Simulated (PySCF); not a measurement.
**Continuum solvent and chemical shifts**

Structure with atom numbers: `[CH3:1][c:2]1[cH:3][cH:4][cH:5][o:6]1` (H(Xn): hydrogen on atom n).

GIAO PBE0/pcSseg-1 in PySCF on one PBE0-D3(BJ)/def2-SVP conformer, non-relativistic, equivalent nuclei averaged. Solvents enter as an IEF-PCM continuum (cyclohexane with ε = 2.0, chloroform with ε = 4.7, dimethylsulfoxide with ε = 46.8) around the gas-phase geometry. Shifts are referred to TMS computed in the same medium.

Gas phase, δ in ppm: C2 154.9, C5 144.8, C4 115.9, C3 112.1, C1 15.2, H(C5) 7.28, H(C4) 6.37, H(C3) 6.13, H(C1) 2.30. Dipole moment 0.57 D.

**Question.** How does each δ change in the continuum?

**Answer.** 
```json
{"atoms": "C2", "environment": "substituted aromatic carbon next to the ring oxygen", "Δδ, cyclohexane": "+1.3", "Δδ, chloroform": "+2.3", "Δδ, dimethylsulfoxide": "+3.2"}
{"atoms": "C5", "environment": "aromatic CH next to the ring oxygen", "Δδ, cyclohexane": "+0.6", "Δδ, chloroform": "+1.2", "Δδ, dimethylsulfoxide": "+1.7"}
{"atoms": "C4", "environment": "aromatic CH", "Δδ, cyclohexane": "+0.4", "Δδ, chloroform": "+0.8", "Δδ, dimethylsulfoxide": "+1.2"}
{"atoms": "C3", "environment": "aromatic CH", "Δδ, cyclohexane": "+0.1", "Δδ, chloroform": "+0.2", "Δδ, dimethylsulfoxide": "+0.4"}
{"atoms": "C1", "environment": "methyl carbon on an aromatic ring", "Δδ, cyclohexane": "+0.1", "Δδ, chloroform": "+0.2", "Δδ, dimethylsulfoxide": "+0.3"}
{"atoms": "H(C5)", "environment": "hydrogen on an aromatic CH next to the ring oxygen", "Δδ, cyclohexane": "+0.09", "Δδ, chloroform": "+0.16", "Δδ, dimethylsulfoxide": "+0.22"}
{"atoms": "H(C4)", "environment": "hydrogen on an aromatic CH", "Δδ, cyclohexane": "+0.09", "Δδ, chloroform": "+0.17", "Δδ, dimethylsulfoxide": "+0.24"}
{"atoms": "H(C3)", "environment": "hydrogen on an aromatic CH", "Δδ, cyclohexane": "+0.08", "Δδ, chloroform": "+0.16", "Δδ, dimethylsulfoxide": "+0.24"}
{"atoms": "H(C1)", "environment": "hydrogen on a methyl carbon on an aromatic ring", "Δδ, cyclohexane": "+0.05", "Δδ, chloroform": "+0.08", "Δδ, dimethylsulfoxide": "+0.11"}
```

Changes are relative to the gas phase. The dipole moment becomes 0.63 D in cyclohexane, 0.69 D in chloroform, 0.75 D in dimethylsulfoxide.

**Question.** Which nuclei move most (in ppm), and what does the model miss?

**Answer.** C2 (substituted aromatic carbon next to the ring oxygen, +3.2 ppm) in dimethylsulfoxide. A continuum only polarises the solute; specific hydrogen bonds, the anisotropy of aromatic solvents and changes of geometry or conformer are outside it.

Cost: 4 timed runs behind this (PBE0/pcSseg-1 NMR shielding; inputs of 12 atoms) took 10 to 18 s of wall time each, on one thread of Arm Neoverse V1 (where recorded). Some hosts were shared with other jobs.
